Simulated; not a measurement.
Computed with an electronic-structure code on PBE0-D4/def2-TZVP structures; ΔE is electronic, products minus reactants. CCSD(T)/CBS is the MP2 limit (def2-TZVPP, def2-QZVPP) plus CCSD(T) − MP2 in def2-TZVPP, frozen cores. This one scheme is used for every species. Functionals use def2-TZVPP. Each species was taken in one conformer, which may not be the lowest.

Reaction (formal hydrolysis of a C–C bond): `CCC(C)(C)C(C)C` + H₂O → ethanol + `CC(C)C(C)C`

```csv
level,ΔE (kcal/mol),difference from CCSD(T)/CBS
revPBE-D4,10.0,-2.0
r2SCAN-D4,8.7,-3.3
B97M-V,9.0,-3.0
PBE0-D4,9.1,-2.9
r2SCANh-D4,8.9,-3.1
BHLYP-D4,7.7,-4.3
ωB97X-V,8.7,-3.3
PBE-QIDH,10.0,-2.0
BLYP,0.9,-11.1
PBE0,6.1,-5.9
MP2/def2-SVP,10.8,-1.2
CCSD/def2-TZVPP,10.0,-2.0
MP2/def2-QZVPP,14.3,2.3
SCS-MP2/def2-QZVPP,11.2,-0.8
MP2/CBS(def2),14.6,2.6
CCSD/CBS(def2),10.7,-1.3
CCSD(T)/CBS,12.0,0
```

Largest T1 diagnostic among the species: 0.009.

Leaving LDA and LC-ωPBE aside and taking each functional with its dispersion term where it has one, the values, not all of them listed here, spread over 3.4 kcal/mol, from B2PLYP to revPBE-D4. LDA lies +5.8 kcal/mol from PBE without D4. At CCSD(T), def2-SVP lies −3.4 kcal/mol from the extrapolated value and def2-TZVPP −0.7 kcal/mol. The D4 term adds +5.1 kcal/mol with B3LYP and +3.0 kcal/mol with PBE0; it sums over pairs of atoms, weighted by their polarisabilities, and B3LYP, whose exchange is more repulsive, gets the larger term.

B3LYP here is the variant with VWN-RPA as its local correlation; programs differ in this.

CCSD(T)/CBS has its own doubt, a few kJ/mol and more with outer-core shells, so smaller differences from it don't rank the levels.

Wall-clock times of runs on species here (3 to 9 atoms): CCSD(T)/def2-QZVPP single point, 1.4 s; PBE0-D4/def2-TZVP vibrational analysis (2 runs), 0.8 to 63 s each. They ran on 2 threads (processor not recorded). The program was a development build.
